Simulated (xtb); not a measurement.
xtb input:

```bash
xtb mol.xyz --gfn 2 --sp --chrg -1 --uhf 0
```
mol.xyz:
```
9

C     -0.06202131    -0.12897927     0.24357143
C     -0.00836144    -0.78607026    -0.96303711
C     -0.01037813     0.73506140    -0.97201260
C     -0.03390126    -0.02224928     1.59714360
H      0.77768823    -1.43566092    -1.33626297
H      0.90443913     1.34040822    -1.07804562
H     -0.89271719     1.26925688    -1.34476163
H      0.07922200    -0.89460119     2.23650899
H     -0.18065935     0.93402158     2.08856936
```

Question: What final total energy does it print?

Answer: -11.14927 Eh (GFN2-xTB).
